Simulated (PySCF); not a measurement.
## Telling isomers of C$_{6}$H$_{10}$ apart by NMR

Level of theory: J: B3LYP/pcJ-1 (spin–dipole term left out of most H,H and C,H couplings), shieldings: GIAO PBE0/pcSseg-1, coordinates at the GFN2-xTB level, in PySCF 2.14.0 with density-fitted response routines (no solvent model, fast rotation and ring inversion assumed for equivalent nuclei, single conformer, non-relativistic).

Referencing at the same level of theory: TMS for $^{1}$H (31.72 ppm) and $^{13}$C (186.93 ppm). Multiplet labels drop J under 1 Hz and among equivalent protons, and merge close values. Unscaled 3J(H,H) run several per cent high. Where no couplings were computed, multiplicities follow the n + 1 count of equivalent neighbours, and m marks all less simple cases (inequivalent or close neighbours, rings, F or P nearby). Shifts are as computed. Against solution values, carbons near 30 ppm lie about +3 ppm off and those near 130 ppm about +5 ppm. Of 1211 compounds with measured shifts, 218 miss one by over three times the rms of a fit or turn the order of signals round; such compounds aren't used in these exercises.

(1) Tabulate the signals of `C1=CCCCC1`, `C=CC/C=C\C`, `C=C=CCCC` and their relative energies.

(2) What is the quickest way to tell C1=CCCCC1 from C=C=CCCC?

(3) What is the quickest way to tell C1=CCCCC1 from C=CC/C=C\C?

(4) What is the quickest way to tell C=CC/C=C\C from C=C=CCCC?

Results:

(1) 
```tsv
SMILES	carbon types	δC	δH	E rel. (kcal/mol)
C1=CCCCC1	2×CH 4×CH2	135.0, 29.7, 26.4	6.02 (m, 2H), 2.14 (m, 4H), 1.62 (m, 4H)	0.0
C=CC/C=C\C	3×CH 2×CH2 1×CH3	146.6, 135.8, 132.3, 121.1, 38.3, 15.9	5.89 (ddt, 1H), 5.78 (dqt, 1H), 5.57 (dtq, 1H), 5.39 (dt, 1H), 5.23 (dt, 1H), 2.96 (ddq, 2H), 1.85 (dd, 3H)	24.7
C=C=CCCC	1×C 1×CH 3×CH2 1×CH3	220.6, 96.7, 77.4, 38.2, 30.1, 17.2	5.36 (m, 1H), 4.86 (m, 2H), 1.96 (m, 2H), 1.40 (m, 2H), 1.07 (t, 3H)	33.2
```

Energies are electronic energies at PBE0/pcSseg-1 on these geometries, without zero-point or thermal terms, each for the one conformer computed, which needn't be the lowest.

(2) Count the carbon signals: 3 against 6. The first has an alkene CH at 135.0 ppm, the second a central carbon of an allene (C) at 220.6 ppm. In the proton spectra the most deshielded non-exchanging signals are 6.02 (m, 2H) and 5.36 (m, 1H).

(3) Count the carbon signals: 3 against 6. The first has an sp3 CH2 in a ring at 26.4 ppm, the second a terminal =CH2 carbon at 121.1 ppm. Their most deshielded carbons lie at 135.0 and 146.6 ppm.

(4) Both give the same number of carbon signals, but DEPT or the intensities differ. The first has an alkene CH at 146.6 ppm, the second a central carbon of an allene (C) at 220.6 ppm. In the proton spectra the most deshielded non-exchanging signals are 5.89 (ddt, J = 17.5, 11.1, 8.1 Hz, 1H) and 5.36 (m, 1H).

Wall times with 16 atoms in the input: PBE0/pcSseg-1 NMR shielding (3 runs), 13 to 46 s each; B3LYP/pcJ-1 indirect spin-spin coupling, 44 s. They ran on one thread of Intel Xeon at 2.7 GHz (where recorded). The times give a sense of scale, and aren't a controlled comparison. Some hosts were shared with other jobs, which can slow a run.
